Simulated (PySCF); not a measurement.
B, doublet (a state made from the parent by changing its charge; the spin is typed, not shown lowest).

The PySCF input:
```python
from pyscf import gto, scf

mol = gto.Mole()
mol.atom = '''
    B     0.000000    0.000000    0.000000
'''
mol.basis = 'cc-pvtz'
mol.charge = 0
mol.spin = 1
mol.verbose = 4
mol.build()

mf = scf.ROHF(mol)
mf.kernel()
mf.analyze()
```

Question: Give the number of basis functions at the level HF/cc-pVTZ.

Answer: 30

Question: Estimate the total energy that HF/cc-pVTZ returns for this input.

Answer: -49.056293 Ry

These values belong to the state on which the SCF converged, which isn't shown to be the lowest.
